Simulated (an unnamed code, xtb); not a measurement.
Bond length: GFN2-xTB against PBE0-D3(BJ) for 12 species with C–H bonds (Å; each level at its own relaxed geometries; xtb for GFN2-xTB; the unnamed code for the rest; where no basis is named, def2-TZVP; DFT functionals carry a dispersion term only where D3 is named).

```json
[
 {"species": "C4H4S2 (SMILES Cc1c(S)c1=S), singlet", "quantity": "mean C–H bond", "GFN2-xTB": "1.090", "PBE0-D3(BJ)": "1.092", "GFN2-xTB − PBE0-D3(BJ)": "-0.002"},
 {"species": "C4H7Cl (SMILES CC/C=C\\Cl), singlet", "quantity": "mean C–H bond", "GFN2-xTB": "1.087", "PBE0-D3(BJ)": "1.091", "GFN2-xTB − PBE0-D3(BJ)": "-0.004"},
 {"species": "C5H10, C=C(C)CC (C1), singlet", "quantity": "mean C–H bond", "GFN2-xTB": "1.087", "PBE0-D3(BJ)": "1.092", "GFN2-xTB − PBE0-D3(BJ)": "-0.005"},
 {"species": "C4H3N, CC#CC#N (C3v), singlet", "quantity": "mean C–H bond", "GFN2-xTB": "1.090", "PBE0-D3(BJ)": "1.093", "GFN2-xTB − PBE0-D3(BJ)": "-0.003"},
 {"species": "C2H9ClSi2 (SMILES C[C@@H]([SiH3])[SiH2]Cl), singlet", "quantity": "mean C–H bond", "GFN2-xTB": "1.091", "PBE0-D3(BJ)": "1.094", "GFN2-xTB − PBE0-D3(BJ)": "-0.004"},
 {"species": "isopropylamine (SMILES CC(C)N), singlet", "quantity": "mean C–H bond", "GFN2-xTB": "1.090", "PBE0-D3(BJ)": "1.095", "GFN2-xTB − PBE0-D3(BJ)": "-0.004"},
 {"species": "C5H6, C=C=CC=C (Cs), singlet", "quantity": "mean C–H bond", "GFN2-xTB": "1.080", "PBE0-D3(BJ)": "1.086", "GFN2-xTB − PBE0-D3(BJ)": "-0.006"},
 {"species": "C3H5Cl (SMILES C=C(C)Cl), singlet", "quantity": "mean C–H bond", "GFN2-xTB": "1.083", "PBE0-D3(BJ)": "1.088", "GFN2-xTB − PBE0-D3(BJ)": "-0.005"},
 {"species": "CHCl3, singlet", "quantity": "mean C–H bond", "GFN2-xTB": "1.091", "PBE0-D3(BJ)": "1.085", "GFN2-xTB − PBE0-D3(BJ)": "+0.007"},
 {"species": "C5H4S (SMILES C=C1C=C1C=S), singlet", "quantity": "mean C–H bond", "GFN2-xTB": "1.076", "PBE0-D3(BJ)": "1.084", "GFN2-xTB − PBE0-D3(BJ)": "-0.007"},
 {"species": "C4H6Si (SMILES C1=C[SiH2]C=C1), singlet", "quantity": "mean C–H bond", "GFN2-xTB": "1.080", "PBE0-D3(BJ)": "1.085", "GFN2-xTB − PBE0-D3(BJ)": "-0.005"},
 {"species": "BH(CH3)2, singlet", "quantity": "mean C–H bond", "GFN2-xTB": "1.089", "PBE0-D3(BJ)": "1.096", "GFN2-xTB − PBE0-D3(BJ)": "-0.007"}
]
```

Over these rows GFN2-xTB lies above PBE0-D3(BJ) in 1 and below it in 11. Mean signed difference -0.004 Å (median -0.005), mean absolute 0.005 Å. Range: -0.007 (C5H4S (SMILES C=C1C=C1C=S), singlet) to +0.007 (CHCl3, singlet); nearest: C4H4S2 (SMILES Cc1c(S)c1=S), singlet.

PBE0-D3(BJ) is itself an approximate functional, so these are differences between two approximations. How the rows were picked: each rests on the lowest structure that PBE0-D3(BJ) found for a species, here main-group singlets alone whose bonds of this kind lie within 0.06 Å of each other, and only if it has the bonds drawn (isomer and cluster sets apart). 30 such values of this class stand on points that pass the checks (modes over 15 cm⁻¹, clear bonding, no singlet with degenerate open orbitals and, where defined, T1 under 0.022 for singlets or 0.03 for open shells and <S²> within 0.1 of the pure value); species with a large T1 in CCSD(T) are not taken. For 27 of them GFN2-xTB reaches like points (same bonds, angles within 12°, torsions within 30°, angle sums at three-coordinate atoms within 8°) that pass too; the other 3 are left out, so the spread may be understated. These 12, one a species, are a random draw from those not tabulated elsewhere. Differences are taken before rounding.
